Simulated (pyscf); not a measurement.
Structures and frequencies: ωB97X-D3(BJ)/def2-SVP in PySCF. Correlated levels are frozen-core, on RHF or UHF. ΔMP2 is the change of the MP2 total energy from the triple- to the quadruple-zeta basis.

Q: PBE/def2-TZVP puts the barrier of H₂N–GaH–NH₂ (SMILES [NH2][GaH][NH2]) -> H₂N–NH–GaH₂ (SMILES N[NH][GaH2]) (concerted two-bond exchange; singlet surface; Ga–N, H–N broken, N–N, Ga–H formed) at 112.1 kcal/mol and the reaction energy at +47.7 kcal/mol, from the reactant's lowest minimum found. What do B3LYP-D3(BJ)/def2-TZVP, M06-2X/def2-TZVP, CCSD(T)/def2-TZVPP + ΔMP2(QZVPP) give on the same structures?

A: B3LYP-D3(BJ): ΔE‡ = 120.6 kcal/mol, ΔE = +49.6 kcal/mol; M06-2X: ΔE‡ = 136.1 kcal/mol, ΔE = +53.8 kcal/mol; CCSD(T): ΔE‡ = 121.9 kcal/mol, ΔE = +53.9 kcal/mol. PBE's barrier lies under all of them, by 8.5 to 24.0 kcal/mol. Its reaction energy lies under all of them, by 1.9 to 6.2 kcal/mol. Low barriers are usual for a GGA, whose delocalisation error favours stretched bonds. On the product side the descent ends in a point that may be a rotor saddle (no frequency run), 4.3 kcal/mol over the lowest minimum found and 78.1 kcal/mol under the saddle at ωB97X-D3(BJ)/def2-TZVP. At ωB97X-D3(BJ)/def2-TZVP the barrier from the zero used here is 133.0 kcal/mol. From the product side, •HN–NH₂ + GaH₂• lies, by one bond made or cut, 10.5 kcal/mol under this saddle at ωB97M-D3(BJ)/def2-TZVP. The same reactants have a lower exit, to NH₃ + HN=GaH (highest point, the separated products, at +66.0 kcal/mol at ωB97M-D3(BJ)/def2-TZVP, against +130.7 kcal/mol here). One saddle was located; it need not be the lowest between these sides. One closed-shell reference is unstable to symmetry breaking; treat the single-reference values with care. The CCSD(T) − MP2 part came from the unnamed code, without density fitting, on the same reference. The largest closed-shell T1 diagnostic is 0.066, which may signal static correlation. The frozen core leaves the outer d or s,p core shells of the metals and heavy elements correlated in the MP2 and CC values, and def2-TZVPP describes them poorly, which can shift differences by a few kcal/mol. Elements up to Kr have no core potential and no relativistic terms here.
